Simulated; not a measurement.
Compare A (`C=CC(O)=S`) with its isomer B (`C#CS(C)=O`).

Calculated with an electronic-structure code (gas phase, PBE0-D4/def2-TZVP geometries, no zero-point term in ΔE). CBS: MP2 limit from def2 TZ/QZ plus the TZ coupled-cluster correction, frozen cores. DFT in def2-TZVPP. B3LYP here is the variant with VWN-RPA as its local correlation; programs differ in this. One conformer a species, not always the lowest.

Q: Which is lower in electronic energy at CCSD(T)/CBS, and by how much? (Estimate.)

A: the program gave: A, by 55.3 kcal/mol.

Q: Give E(B) − E(A) in kcal/mol with B3LYP-D4, BLYP-D4, MP2/def2-TZVPP, CCSD(T)/def2-TZVPP, PBE-D4, PBE0-D4, B2PLYP. (Estimate.)

A: the program gave: B3LYP-D4 57.9, BLYP-D4 56.1, MP2/def2-TZVPP 54.5, CCSD(T)/def2-TZVPP 58.3, PBE-D4 56.8, PBE0-D4 59.0, B2PLYP 56.3. None reverses the order clearly.

Q: Does the order hold for the free energy at 298.15 K (harmonic terms from PBE0-D4)? (Best estimate.)

A: the program gave: Yes: G(B) − G(A) = +52.4 kcal/mol, for one conformer each.

Largest T1 diagnostic: 0.018.

Leaving LDA and LC-ωPBE aside and taking each functional with its dispersion term where it has one, the values, not all of them listed here, spread over 3.9 kcal/mol, from BLYP-D4 to BHLYP-D4. LDA lies +3.7 kcal/mol from PBE without D4. In def2-TZVPP, CCSD(T) changes the Hartree–Fock value by −3.3 kcal/mol (the triples alone add −0.1 kcal/mol) and MP2 changes it by −7.0 kcal/mol.

Wall-clock times of runs on species here (9 atoms): BLYP-D4/def2-TZVPP single point (2 runs), 2.8 to 2.9 s each; BHLYP-D4/def2-TZVPP single point (2 runs), 2.9 to 4.2 s each; B3LYP-D4/def2-TZVPP single point (2 runs), 5.5 to 6.5 s each; PBE0-D4/def2-TZVP vibrational analysis (2 runs), 2.1 to 3.2 min each. They ran on 2 threads of Arm Neoverse V2 (where recorded). Some hosts were shared, so the times are rough. The program was a development build.
